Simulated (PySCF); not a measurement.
**AlSiNH8 (SMILES [AlH3-][NH2+][SiH3]): levels of theory compared**

Aim: a comparison of 3 runs (MP2/STO-3G, MP2/def2-SVP, MP2/def2-TZVP) of AlSiNH8. 

Program for the calculation: PySCF 2.14.0.

### 1 The structure to begin with

AlSiNH8 has 11 atoms, charge 0, and is taken as a singlet. SMILES: `[AlH3-][NH2+][SiH3]`. The coordinates come from a PBE0-D4/def2-TZVP relaxation.

Bond lengths: Al1–N2 2.069 Å, N2–Si3 1.792 Å, Al1–H4 1.609 Å, Al1–H5 1.602 Å, Al1–H6 1.601 Å, N2–H7 1.016 Å, N2–H8 1.016 Å, Si3–H9 1.487 Å, Si3–H10 1.476 Å, Si3–H11 1.475 Å. Some angles: Al1–N2–Si3 109.4°, Al1–N2–H7 107.3°, Al1–N2–H8 107.7°, Si3–N2–H7 112.7°, Si3–N2–H8 112.4°, N2–Al1–H4 97.1°, N2–Al1–H5 100.0°, N2–Al1–H6 101.1°, N2–Si3–H9 108.4°, N2–Si3–H10 107.2°.

### 2 A single-point energy at MP2/STO-3G (run 1)

The input, geometry.xyz:

```xyz
11

Al    -0.900100     1.211100    -0.740800
N     -0.028300     0.143500     0.802700
Si     0.876200    -1.248700     0.128600
H     -0.721100     0.091900    -1.882400
H      0.093800     2.465300    -0.806700
H     -2.377200     1.435300    -0.165100
H      0.566700     0.786500     1.316700
H     -0.768500    -0.144800     1.435900
H      1.651500    -1.882900     1.228300
H      1.794800    -0.716800    -0.896700
H     -0.122500    -2.197400    -0.400100
```

The input, calc.py:

```python
from pyscf import gto, scf, mp

mol = gto.M(
    atom='geometry.xyz',
    verbose=4,
    max_memory=1860,
    spin=0,
    basis='sto-3g',
)

myscf = scf.RHF(mol)
myscf.conv_tol = 1e-10
myscf.kernel()
if not myscf.converged:
    myscf = myscf.newton().run(myscf.mo_coeff, myscf.mo_occ)

pt = mp.MP2(myscf, frozen=11).run()
e_final = pt.e_tot
print(f'total energy: {e_final:.8f} hartree')
```

Launch:

```bash
OMP_NUM_THREADS=1 python calc.py
```

Standard output:

```text
PySCF version 2.14.0

[... 61 lines left out ...]
converged SCF energy = -583.022370772336
[... 1 line left out ...]
******** <class 'pyscf.mp.mp2.RMP2'> ********
nocc = 10, nmo = 20
frozen orbitals 11
E(RMP2) = -583.15487936323  E_corr = -0.132508590894771
E(SCS-RMP2) = -583.171915935875  E_corr = -0.149545163539591
E_corr(same-spin) = -0.0109213217701557
E_corr(oppo-spin) = -0.121587269124616
total energy: -583.15487936 hartree
```

It took 0.95 s on 1 thread of Arm Neoverse V1, shared host; peak memory 0.12 GiB.

### 3 The energy at MP2/def2-SVP (run 2)

The input, run.py:

```python
from pyscf import gto, mp

system = gto.Mole()
system.atom = '''
Al  -0.900100   1.211100  -0.740800
N   -0.028300   0.143500   0.802700
Si   0.876200  -1.248700   0.128600
H   -0.721100   0.091900  -1.882400
H    0.093800   2.465300  -0.806700
H   -2.377200   1.435300  -0.165100
H    0.566700   0.786500   1.316700
H   -0.768500  -0.144800   1.435900
H    1.651500  -1.882900   1.228300
H    1.794800  -0.716800  -0.896700
H   -0.122500  -2.197400  -0.400100
'''
system.charge = 0
system.verbose = 4
system.basis = 'def2-svp'
system.max_memory = 1860
system.spin = 0
system.build()

mf = system.RHF()
mf.conv_tol = 1e-10
mf.kernel()
if not mf.converged:
    mf = mf.newton().run(mf.mo_coeff, mf.mo_occ)

pt = mp.MP2(mf, frozen=11).run()
etot = pt.e_tot
print('E(%s) = %.9f' % ('MP2', etot))
```

Launch:

```bash
OMP_NUM_THREADS=1 python run.py
```

Standard output:

```text
PySCF version 2.14.0

[... 65 lines left out ...]
converged SCF energy = -589.767847360104
[... 1 line left out ...]
******** <class 'pyscf.mp.mp2.RMP2'> ********
nocc = 10, nmo = 79
frozen orbitals 11
E(RMP2) = -590.133815309742  E_corr = -0.365967949637812
E(SCS-RMP2) = -590.150999416475  E_corr = -0.383152056370485
E_corr(same-spin) = -0.0646263267633345
E_corr(oppo-spin) = -0.301341622874478
E(MP2) = -590.133815310
```

Wall time 2.1 s (1 thread of Arm Neoverse V1, shared host); peak memory 0.2 GiB.

### 4 A single-point energy at MP2/def2-TZVP (run 3)

The input, run.py:

```python
from pyscf import gto, mp

mol = gto.Mole()
mol.atom = '''
Al    -1.700942     2.288647    -1.399909
N     -0.053479     0.271176     1.516883
Si     1.655778    -2.359701     0.243019
H     -1.362682     0.173666    -3.557220
H      0.177256     4.658742    -1.524442
H     -4.492257     2.712324    -0.311994
H      1.070908     1.486270     2.488202
H     -1.452255    -0.273632     2.713458
H      3.120883    -3.558165     2.321151
H      3.391680    -1.354556    -1.694517
H     -0.231491    -4.152484    -0.756079
'''
mol.basis = 'def2-tzvp'
mol.unit = 'bohr'
mol.max_memory = 1860
mol.verbose = 3
mol.build()

hf = mol.RHF()
hf.conv_tol = 1e-10
hf.kernel()
if not hf.converged:
    hf = hf.newton().run(hf.mo_coeff, hf.mo_occ)

pt = mp.MP2(hf, frozen=11).run()
energy = pt.e_tot
print(f'total energy: {energy:.8f} hartree')
```

Launch:

```bash
OMP_NUM_THREADS=1 python run.py
```

Standard output:

```text
converged SCF energy = -590.022402535918
E(RMP2) = -590.452883854451  E_corr = -0.430481318532276
E(SCS-RMP2) = -590.472238113279  E_corr = -0.449835577360356
total energy: -590.45288385 hartree
```

It took 11 s on 1 thread of Arm Neoverse V1, shared host; peak memory 0.77 GiB.

### 5 The series

```
run          level  energy (Eh)  dipole moment (D) of the reference  HOMO energy (eV)  LUMO energy (eV)  wall time
  1     MP2/STO-3G  -583.154879                                5.32             -7.59             11.52     0.95 s
  2   MP2/def2-SVP  -590.133815                                5.15            -10.59              2.80      2.1 s
  3  MP2/def2-TZVP  -590.452884                                5.00            -10.63              2.10       11 s
```

### 6 Results

| quantity | value |
| --- | --- |
| run 3: total energy | -590.45288 Eh |
| run 3: dipole moment (Hartree–Fock density) | 5.00 D |
| run 3: HOMO energy (Hartree–Fock orbitals) | -10.63 eV |
| run 3: LUMO energy (Hartree–Fock orbitals) | 2.10 eV |
| run 3: HOMO–LUMO gap (Hartree–Fock orbitals) | 12.72 eV |
| run 3: correlation energy (11 core orbitals frozen) | -430.5 mEh |

In run 1 the basis is minimal, so the values are rough. All runs together took 14 s, the longest 11 s.
